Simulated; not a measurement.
Input (CCSD(T)/aug-cc-pV(D+d)Z):
A basis named .json is the Basis Set Exchange file of that set.

Input:
```yaml
crystal:
  periodic: [false, false, false]
  atoms:
    - {symbol: P, position_ang: [-0.00494663, -0.00315703, 0.11662516]}
    - {symbol: H, position_ang: [0.03811855, 1.04938416, -0.84687971]}
    - {symbol: H, position_ang: [0.03608089, -1.00202865, -0.90249773]}
basis:
  gaussian:
    orbitals: aug-cc-pV_D+d_Z.json
total_charge: 1
magnetization: {spin_polarized: false}
correlation: {method: ccsd_t, electrons: outside_noble_gas}
output: {forces: true}
```

Output:

```
Functional definition: HF
integrals: 0.02 GiB planned
491 factors; integrals over basis functions are off by at most 1.2e-3 eV
mean field: 0.08 GiB planned
mean field evaluation 1: about -9293.3705 eV, gradient 7.6e0 eV
mean field evaluation 2: about -9293.3704 eV, gradient 7.6e0 eV
mean field evaluation 4: about -9293.6488 eV, gradient 3.9e-1 eV
mean field evaluation 8: about -9293.6500 eV, gradient 7.4e-5 eV
mean field evaluation 16: about -9293.6500 eV, gradient 4.9e-7 eV
mean field -9293.65002571 eV, -341.5353389827 hartree, gradient 4.9e-7 eV, S^2 0.000000; 0 other end points of the search recorded, 0 dependent functions left out; unrestricted orbitals would lower it
5 core orbitals not correlated
reference -9293.65002571 eV, -341.5353389827 hartree; 3, 3 occupied and 42, 42 virtual orbitals, 491 factors
densities: 0.09 GiB planned
second order -2.72409455 eV of doubles, -0.00000000 eV of singles
coupled cluster: 0.08 GiB planned
cycle   1  -3.28572900 eV  change   -5.6e-1 eV  update   6.1e-2
cycle   2  -3.53779573 eV  change   -2.5e-1 eV  update   2.7e-2
cycle   3  -3.54972068 eV  change   -1.2e-2 eV  update   8.3e-3
cycle   4  -3.55232576 eV  change   -2.6e-3 eV  update   2.8e-3
cycle   5  -3.55225990 eV  change    6.6e-5 eV  update   1.1e-3
cycle   6  -3.55207013 eV  change    1.9e-4 eV  update   4.0e-4
cycle   7  -3.55226252 eV  change   -1.9e-4 eV  update   1.3e-4
cycle   8  -3.55222233 eV  change    4.0e-5 eV  update   3.4e-5
cycle   9  -3.55220801 eV  change    1.4e-5 eV  update   9.2e-6
cycle  10  -3.55221459 eV  change   -6.6e-6 eV  update   2.0e-6
perturbative correction -0.07803545 eV, -0.0028677499 hartree
the calculation of the forces begins
Total energy: -9297.28027575 eV, -341.6687482109 hartree
Atom 0 at    -0.004947    -0.003157     0.116625 Å, force    -0.005403    -0.003448     0.127387 eV/Å
Atom 1 at     0.038119     1.049384    -0.846880 Å, force     0.002823     0.123861    -0.060382 eV/Å
Atom 2 at     0.036081    -1.002029    -0.902498 Å, force     0.002580    -0.120412    -0.067005 eV/Å
Dipole moment:     0.006677     0.004261    -0.157419 e Å
```
